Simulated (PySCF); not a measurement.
C₅H₁₃P.
Cartesian coordinates in Å at the GFN2-xTB level; atoms count from 1:
```
atom  x, y, z in Å
C1     3.043   -0.083    0.100
C2     1.610    0.280    0.469
P3     0.398   -0.855   -0.380
C4    -1.159    0.184   -0.214
C5    -2.202   -0.324   -1.205
C6    -1.689    0.109    1.214
H7     3.205    0.031   -0.970
H8     3.747    0.558    0.627
H9     3.253   -1.118    0.365
H10    1.395    1.319    0.203
H11    1.471    0.167    1.548
H12    0.693   -0.389   -1.673
H13   -0.911    1.226   -0.454
H14   -2.451   -1.362   -0.993
H15   -1.827   -0.265   -2.225
H16   -3.113    0.269   -1.137
H17   -1.892   -0.926    1.485
H18   -0.968    0.514    1.922
H19   -2.614    0.676    1.307
```

Method used: TDDFT CAM-B3LYP/def2-SVPD, vertical, gas phase, core orbitals frozen in the response (PySCF 2.14.0, density-fitted response routines).

Question: Predict the UV-vis stick spectrum at this level.

Answer: 

| state | λ (nm) | E (eV) | f | \|μ\| (D) | main configurations (H = HOMO, L = LUMO) |
| --- | --- | --- | --- | --- | --- |
| S1 | 194.3 | 6.38 | 0.036 | 1.22 | H→L (78%), H→L+3 (12%) |
| S2 | 189.8 | 6.53 | 0.111 | 2.12 | H→L+1 (80%), H→L+5 (10%) |
| S3 | 166.9 | 7.43 | 0.071 | 1.59 | H→L+3 (36%), H→L+2 (33%), H→L+7 (15%) |
| S4 | 165.9 | 7.47 | 0.048 | 1.30 | H→L+2 (36%), H→L+4 (35%), H→L (12%) |
| S5 | 161.6 | 7.67 | 0.082 | 1.68 | H→L+4 (46%), H→L+3 (31%), H→L+2 (14%) |
| S6 | 157.8 | 7.86 | 0.0055 | 0.43 | H-1→L (70%) |
| S7 | 152.5 | 8.13 | 0.015 | 0.71 | H→L+5 (33%), H→L+6 (26%), H-1→L (12%) |
| S8 | 150.3 | 8.25 | 0.011 | 0.59 | H-1→L+1 (81%) |

Triplets, Tamm–Dancoff:

```
state  E (eV)  λ (nm)  main configurations (H = HOMO, L = LUMO)
   T1    5.35   231.6       H→L (29%), H→L+3 (22%), H→L+1 (20%)
   T2    5.47   226.8       H→L+1 (39%), H→L+5 (23%), H→L (18%)
   T3    6.97   177.8       H→L (35%), H→L+7 (24%), H→L+3 (18%)
```

The lowest singlet comes at 194 nm (616 kJ/mol) in the vacuum ultraviolet; it is of moderate strength; its leading configuration is HOMO→LUMO (78%). The strongest level in the table is S2 at 6.53 eV (190 nm, f = 0.111). Löwdin shares by element: HOMO phosphorus 61%, carbon 23% or more, hydrogen 6% or more; LUMO carbon 21% or more, phosphorus 12%, hydrogen 8% or more (atoms not listed hold the other 58%). The listed states span 1.87 eV, and the widest gap between neighbours is 0.89 eV (S2 to S3). The oscillator strengths of these states sum to 0.380; summed over the whole spectrum of an exact calculation they would give the number of electrons, 58 (Thomas–Reiche–Kuhn). Of the 8 states listed, 7 reach f = 0.01 and none stays under 0.0005. Only the lowest 8 singlets were computed, as vertical energies without vibronic structure.

One conformer stands for the species.

Cost: the TDDFT CAM-B3LYP/def2-SVPD run behind this (19 atoms in its input) took 38 s of wall time on one thread (processor not recorded).
